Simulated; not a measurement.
Starting geometry of a relaxation: AlH, multiplicity 1.

```xyz
2

Al     0.8054    -0.0092    -0.0066
H     -0.8054     0.0092     0.0066
```
Charge 0, spin multiplicity 1.

Question: Where does a relaxation with PBE/cc-pVTZ, unrestricted take it?

Answer: After 4 energy evaluations the energy has fallen by 0.61 kcal/mol and the intended bonds are there. The end point (C∞v): minimum.

Final geometry:
```xyz
2

Al     0.8418    -0.0096    -0.0069
H     -0.8418     0.0096     0.0069
```

No other multiplicity that converged ends lower. At the end point <S²> = 0.00. Bonds are judged by distance (1.2 times the sum of covalent radii, 1.32 for bridging hydrogen, 1.5 where pieces are held stiffly; atoms across a flat four-ring of two O, N, S or halogen bridges, and doubly bridged s-block atoms, are not joined).
